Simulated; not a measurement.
# Molecular dynamics of C$_{2}$H$_{7}$B

The input (input.yaml):

```yaml
crystal:
  periodic: [false, false, false]
  atoms:
    - { symbol: B, position_ang: [0.427484, 1.776742, -0.67806] }
    - { symbol: H, position_ang: [0.40924, 2.761393, -0.000839] }
    - { symbol: C, position_ang: [1.889418, 1.168408, -1.039388] }
    - { symbol: H, position_ang: [2.043106, 1.949351, -1.897171] }
    - { symbol: H, position_ang: [2.692946, 1.387667, -0.319382] }
    - { symbol: H, position_ang: [2.238599, 0.188505, -1.602427] }
    - { symbol: C, position_ang: [-0.958412, 1.021111, -1.038271] }
    - { symbol: H, position_ang: [-0.753841, 0.087105, -1.545557] }
    - { symbol: H, position_ang: [-1.672043, 0.83606, -0.270628] }
    - { symbol: H, position_ang: [-1.473852, 1.690978, -1.766917] }
basis:
  gaussian: { orbitals: "6-31G*" }
hamiltonian:
  xc: pbe
  dispersion: d4
md:
  timestep: 0.5
  n_steps: 250
  ensemble: nvt_nose_hoover
  temperature: 400.0
  initial_velocities: maxwell_boltzmann
  seed: 912391
  masses: [{ species: H, mass: 3.016 }]
```

Run as:

```bash
$ dft run input.yaml --threads 1 --pin off --max-ram 2048MiB --backend cpu --events-out ev --progress --plain --runs-dir out
```

It goes on from the last frame of an earlier run, with new velocities.

Output, in part (step lines, the closing report, with atoms numbered from 0):

```
md step     0: t =     0.00 fs  T =   400.0 K  F+E_penalty+E_count = -2859.35002035 eV  E_kin = 0.413632 eV  conserved = -2858.93638835 eV  (25 SCF iters)
md step     1: t =     0.50 fs  T =   388.6 K  F+E_penalty+E_count = -2859.33828370 eV  E_kin = 0.401843 eV  conserved = -2858.93644059 eV  (28 SCF iters)
md step     2: t =     1.00 fs  T =   380.7 K  F+E_penalty+E_count = -2859.33017274 eV  E_kin = 0.393690 eV  conserved = -2858.93648345 eV  (28 SCF iters)
md step     3: t =     1.50 fs  T =   375.7 K  F+E_penalty+E_count = -2859.32496377 eV  E_kin = 0.388459 eV  conserved = -2858.93650735 eV  (28 SCF iters)
md step     4: t =     2.00 fs  T =   373.0 K  F+E_penalty+E_count = -2859.32220729 eV  E_kin = 0.385701 eV  conserved = -2858.93651131 eV  (28 SCF iters)
md step     5: t =     2.50 fs  T =   372.6 K  F+E_penalty+E_count = -2859.32175109 eV  E_kin = 0.385259 eV  conserved = -2858.93650117 eV  (28 SCF iters)
md step     6: t =     3.00 fs  T =   374.4 K  F+E_penalty+E_count = -2859.32366221 eV  E_kin = 0.387191 eV  conserved = -2858.93648580 eV  (28 SCF iters)
md step     7: t =     3.50 fs  T =   378.7 K  F+E_penalty+E_count = -2859.32809679 eV  E_kin = 0.391643 eV  conserved = -2858.93647470 eV  (28 SCF iters)
[... lines left out ...]
md step   247: t =   123.50 fs  T =   400.8 K  F+E_penalty+E_count = -2859.53855856 eV  E_kin = 0.414482 eV  conserved = -2858.93661886 eV  (28 SCF iters)
md step   248: t =   124.00 fs  T =   393.5 K  F+E_penalty+E_count = -2859.53225281 eV  E_kin = 0.406928 eV  conserved = -2858.93661651 eV  (28 SCF iters)
md step   249: t =   124.50 fs  T =   390.7 K  F+E_penalty+E_count = -2859.53063469 eV  E_kin = 0.404014 eV  conserved = -2858.93667427 eV  (27 SCF iters)
md step   250: t =   125.00 fs  T =   391.5 K  F+E_penalty+E_count = -2859.53283763 eV  E_kin = 0.404873 eV  conserved = -2858.93678111 eV  (26 SCF iters)
Total energy: -2859.53285898 eV, -105.0858943067 hartree
Atom 0 at     0.391329     1.834753    -0.772070 Å, force     1.561521     0.138930     1.108671 eV/Å
Atom 1 at     0.375517     3.054428    -0.451288 Å, force    -0.099242    -0.869796    -0.550605 eV/Å
Atom 2 at     1.864752     1.155863    -0.954105 Å, force    -1.762876     0.205078    -0.475338 eV/Å
Atom 3 at     2.137139     1.303327    -2.001713 Å, force     0.041328     0.038278    -0.699384 eV/Å
Atom 4 at     2.646766     1.638222    -0.443205 Å, force     1.213651     1.300043     1.098599 eV/Å
Atom 5 at     2.046468     0.106900    -0.750760 Å, force    -0.558128    -0.833174     0.020623 eV/Å
Atom 6 at    -0.899305     1.037550    -1.012470 Å, force    -1.157625    -0.255449    -1.619739 eV/Å
Atom 7 at    -0.842945     1.096119    -2.159594 Å, force     0.194387    -0.390909     0.507535 eV/Å
Atom 8 at    -1.000531    -0.058327    -0.783429 Å, force     0.337645     0.702837    -0.088593 eV/Å
Atom 9 at    -1.885834     1.536960    -0.918365 Å, force     0.229338    -0.035838     0.698230 eV/Å
Dipole moment:    -0.032715    -0.119659    -0.143683 e Å
```

The steps, from the saved trajectory:

| time (fs) | T (K) | potential energy less start (eV) | conserved less start (meV/atom) |
| --- | --- | --- | --- |
| 0 | 400 | 0.000 | 0.00 |
| 4 | 386 | 0.015 | -0.01 |
| 8 | 494 | -0.097 | -0.02 |
| 12 | 677 | -0.287 | -0.04 |
| 16 | 688 | -0.301 | -0.05 |
| 20 | 504 | -0.113 | -0.03 |
| 24 | 416 | -0.025 | -0.02 |
| 28 | 424 | -0.036 | -0.01 |
| 32 | 585 | -0.206 | -0.09 |
| 36 | 521 | -0.144 | -0.02 |
| 40 | 485 | -0.112 | -0.04 |
| 44 | 443 | -0.073 | -0.03 |
| 48 | 500 | -0.137 | -0.02 |
| 52 | 610 | -0.258 | -0.07 |
| 56 | 505 | -0.157 | -0.03 |
| 60 | 424 | -0.080 | -0.04 |
| 64 | 332 | 0.010 | -0.02 |
| 68 | 363 | -0.028 | -0.04 |
| 72 | 463 | -0.138 | -0.03 |
| 76 | 556 | -0.242 | -0.05 |
| 80 | 516 | -0.210 | -0.05 |
| 84 | 368 | -0.066 | -0.03 |
| 88 | 323 | -0.025 | -0.01 |
| 92 | 426 | -0.139 | -0.06 |
| 96 | 495 | -0.220 | -0.05 |
| 100 | 516 | -0.253 | -0.06 |
| 104 | 403 | -0.147 | -0.04 |
| 108 | 341 | -0.090 | -0.06 |
| 112 | 293 | -0.048 | -0.02 |
| 116 | 414 | -0.181 | -0.05 |
| 120 | 501 | -0.283 | -0.08 |
| 124 | 394 | -0.182 | -0.02 |

All steps were run. The conserved energy stayed within 0.096 meV per atom of its start (net change -0.039 meV per atom), so the integration is sound. A run of 0.12 ps of so small a system gives no equilibrium averages.

The same pairs are bonded in the first frame and the last. Pairs count as bonded within 1.25 times the sum of covalent radii (0.12 Å more for H–H).

Last frame:

```xyz
10
Properties=species:S:1:pos:R:3
B 0.391 1.835 -0.772
H 0.376 3.054 -0.451
C 1.865 1.156 -0.954
H 2.137 1.303 -2.002
H 2.647 1.638 -0.443
H 2.046 0.107 -0.751
C -0.899 1.038 -1.012
H -0.843 1.096 -2.160
H -1.000 -0.058 -0.783
H -1.886 1.537 -0.918
```

Time of the run: 5 min on 1 thread of Arm Neoverse V2, with other jobs on the host, peak memory 0.1 GiB.
